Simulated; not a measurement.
Reaction: C2H4Si (SMILES C#C[SiH3]) → SiH3 (SMILES [SiH3], doublet) + C2H (SMILES [C]#C, doublet) (the C-Si bond breaks)
Each species at its own B3LYP-D3(BJ)/def2-TZVP minimum.

Quantity: bond dissociation energy (enthalpy at 298 K, B3LYP-D3(BJ) rigid-rotor harmonic-oscillator terms), in kcal/mol. UHF or UKS for unpaired electrons; spin-orbit terms are left out. CBS(X,Y): correlation extrapolated as X^-3, Hartree-Fock from the larger set (Q,5: extrapolated as (X+1)exp(-9√X)). A bracket is a step between two methods taken in the basis named. The functionals are non-relativistic, so their misses hold any scalar relativity. 'core' is core correlation in cc-pwCVTZ (1s frozen past Ne), 'X2C' scalar relativity in cc-pVTZ-DK, both at CCSD(T). The UHF reference of C2H ([C]#C, doublet) is spin-contaminated (<S^2> up to 0.36 over the pure value in the sets run).

CCSD(T)/CBS(cc-pV(Q+d)Z,cc-pV(5+d)Z) + [CCSDT(Q) - CCSD(T)]/cc-pV(D+d)Z + core + X2C gives 126.9 kcal/mol.

Task: How far off this value is PBE/def2-TZVPD, in which direction, and which of these levels come nearer: B3LYP/def2-TZVPD, PBE0/def2-TZVPD, wB97M-V/def2-TZVPD, CCSD(T)/CBS(cc-pV(Q+d)Z,cc-pV(5+d)Z) + core + X2C?

Result: PBE gives 124.1 kcal/mol, 2.8 kcal/mol below it. Differences of the others: B3LYP/def2-TZVPD -2.9; PBE0/def2-TZVPD -2.7; wB97M-V/def2-TZVPD 3.6; CCSD(T)/CBS(cc-pV(Q+d)Z,cc-pV(5+d)Z) + core + X2C 0.7 kcal/mol. Nearer than PBE: PBE0/def2-TZVPD, CCSD(T)/CBS(cc-pV(Q+d)Z,cc-pV(5+d)Z) + core + X2C.
